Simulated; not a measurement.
Input file:

```yaml
crystal:
  periodic: [false, false, false]
  atoms:
    - {symbol: Si, position_ang: [0.000000, 0.000000, 0.000000]}
    - {symbol: C, position_ang: [0.000000, 0.000000, 1.319000]}
basis:
  gaussian: {orbitals: 6-31G}
correlation: {method: fic_nevpt4_sd, electrons: valence, active_space: {window: {electrons: 2, orbitals: 5}}}
```

```sh
$ dft run in.yaml --threads 1 --pin off --events-out ev --progress --plain --max-ram 2393MiB
```

The program prints:

```
270 factors; integrals over basis functions are off by at most 5.5e-5 eV
mean field evaluation 1: about -8876.7518 eV, gradient 2.6e1 eV
mean field evaluation 2: about -8876.7602 eV, gradient 2.6e1 eV
mean field evaluation 4: about -8879.1990 eV, gradient 2.9e0 eV
mean field evaluation 8: about -8879.4010 eV, gradient 4.0e-2 eV
mean field evaluation 16: about -8870.6415 eV, gradient 4.8e1 eV
mean field evaluation 32: about -8879.4010 eV, gradient 1.4e-6 eV
mean field -8879.40104840 eV, -326.3119698544 hartree, gradient 1.4e-6 eV, S^2 0.000000; 2 other end points of the search recorded, 0 dependent functions left out; unrestricted orbitals would lower it
reference -8879.40104840 eV, -326.3119698544 hartree; 10, 10 occupied and 12, 12 virtual orbitals, 270 factors
state -8880.56478286 eV, -326.3547363071 hartree
state -8880.56478286 eV, -326.3547363071 hartree; corrected -8884.42666237 eV, -326.4966577614 hartree
Total energy: -8884.42666237 eV, -326.4966577614 hartree
```

Natural occupations: 1.7592 0.2245 0.0078 0.0078 0.0008.

Ran on 1 thread of Arm Neoverse V2, shared host: 0.72 s wall, 0.08 GiB peak host memory.
